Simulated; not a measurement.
Born–Oppenheimer molecular dynamics of ClH$_{5}$Si (7 atoms, charge 0, multiplicity 1). It starts at the highest image of a converged band. Of that band: A vibrational analysis at the climbing image gives 2 clearly imaginary modes (952i, 137i cm⁻¹): a point of higher order, so a lower path passes nearby.

The calculation used an electronic-structure code, RKS PBE-D4/def2-SVP.

- ensemble: NVE (velocity Verlet)
- time step: 0.5 fs
- steps asked: 200
- starting velocities drawn for: 100 K
- seed: 9607

Frames 5 fs apart, positions in Å.

Velocities at 25.0 fs (Å/ps):

```
Si -1.60 0.08 -10.57
Cl 1.23 0.09 8.23
H -28.55 -0.27 18.26
H 17.67 -14.85 -16.00
H 18.00 10.23 -30.83
H 3.31 -2.59 -11.17
H -9.16 2.18 44.74
```

```xyz
7
Properties=species:S:1:pos:R:3 time_fs=25.0 energy_less_start_eV=-0.519 T=903
Si -0.227 0.000 -0.158
Cl -0.045 0.002 2.588
H 1.138 -0.056 0.390
H -0.344 1.202 -1.035
H -0.315 -1.166 -1.141
H -1.583 -0.010 0.504
H -1.240 -0.045 2.079
7
Properties=species:S:1:pos:R:3 time_fs=30.0 energy_less_start_eV=-0.712 T=1202
Si -0.236 -0.002 -0.221
Cl -0.039 0.003 2.636
H 1.054 -0.057 0.483
H -0.251 1.189 -1.130
H -0.232 -1.107 -1.261
H -1.569 -0.034 0.450
H -1.299 -0.035 2.319
7
Properties=species:S:1:pos:R:3 time_fs=35.0 energy_less_start_eV=-0.905 T=1501
Si -0.245 -0.005 -0.300
Cl -0.034 0.004 2.695
H 1.026 -0.060 0.520
H -0.166 1.250 -1.195
H -0.173 -1.082 -1.332
H -1.567 -0.071 0.406
H -1.335 -0.025 2.600
7
Properties=species:S:1:pos:R:3 time_fs=40.0 energy_less_start_eV=-1.123 T=1838
Si -0.248 -0.004 -0.391
Cl -0.032 0.005 2.763
H 0.955 -0.072 0.440
H -0.127 1.275 -1.160
H -0.148 -1.131 -1.403
H -1.555 -0.105 0.346
H -1.321 -0.014 2.914
7
Properties=species:S:1:pos:R:3 time_fs=45.0 energy_less_start_eV=-1.241 T=2020
Si -0.251 -0.005 -0.490
Cl -0.032 0.006 2.837
H 0.960 -0.108 0.373
H -0.144 1.335 -1.132
H -0.160 -1.165 -1.460
H -1.530 -0.129 0.266
H -1.279 -0.002 3.240
7
Properties=species:S:1:pos:R:3 time_fs=50.0 energy_less_start_eV=-1.284 T=2086
Si -0.250 -0.009 -0.590
Cl -0.034 0.008 2.914
H 0.983 -0.163 0.312
H -0.201 1.414 -1.167
H -0.198 -1.146 -1.547
H -1.525 -0.145 0.194
H -1.164 0.011 3.554
7
Properties=species:S:1:pos:R:3 time_fs=55.0 energy_less_start_eV=-1.344 T=2180
Si -0.245 -0.009 -0.685
Cl -0.037 0.009 2.994
H 0.930 -0.206 0.190
H -0.266 1.382 -1.231
H -0.241 -1.108 -1.727
H -1.511 -0.159 0.122
H -1.021 0.024 3.858
7
Properties=species:S:1:pos:R:3 time_fs=60.0 energy_less_start_eV=-1.363 T=2209
Si -0.245 -0.012 -0.780
Cl -0.042 0.011 3.075
H 0.939 -0.247 0.097
H -0.303 1.356 -1.349
H -0.278 -1.011 -1.925
H -1.480 -0.182 0.045
H -0.824 0.038 4.114
7
Properties=species:S:1:pos:R:3 time_fs=65.0 energy_less_start_eV=-1.327 T=2153
Si -0.249 -0.018 -0.875
Cl -0.047 0.013 3.158
H 0.990 -0.274 -0.003
H -0.297 1.391 -1.483
H -0.296 -0.888 -2.085
H -1.469 -0.226 -0.021
H -0.601 0.053 4.338
7
Properties=species:S:1:pos:R:3 time_fs=70.0 energy_less_start_eV=-1.331 T=2160
Si -0.251 -0.021 -0.971
Cl -0.053 0.015 3.241
H 0.981 -0.272 -0.185
H -0.257 1.375 -1.529
H -0.297 -0.838 -2.239
H -1.456 -0.276 -0.099
H -0.359 0.067 4.510
7
Properties=species:S:1:pos:R:3 time_fs=75.0 energy_less_start_eV=-1.342 T=2177
Si -0.257 -0.022 -1.070
Cl -0.059 0.017 3.327
H 1.024 -0.285 -0.351
H -0.218 1.394 -1.510
H -0.295 -0.846 -2.342
H -1.431 -0.320 -0.199
H -0.103 0.080 4.623
7
Properties=species:S:1:pos:R:3 time_fs=80.0 energy_less_start_eV=-1.312 T=2131
Si -0.260 -0.024 -1.172
Cl -0.065 0.018 3.413
H 1.084 -0.325 -0.483
H -0.213 1.480 -1.483
H -0.305 -0.864 -2.399
H -1.427 -0.361 -0.287
H 0.152 0.092 4.702
```

Of the whole run (100 fs, mean temperature of the second half 2149 K): The conserved energy stayed within 0.044 meV per atom of its start (net change 0.005 meV per atom), so the integration is sound. The kinetic energy rose, since the run started high on the potential surface and went downhill. It ends in pieces (ClH + H4Si), so much of that is their flight and rotation, not heat. A run of 0.1 ps of so small a system gives no equilibrium averages. The orbitals stay closed-shell, which can raise the energy where a bond breaks towards radicals; this wasn't checked here.

Time of the run: 3.7 min on 1 thread of Arm Neoverse V1 (shared host), peak memory 0.098 GiB.
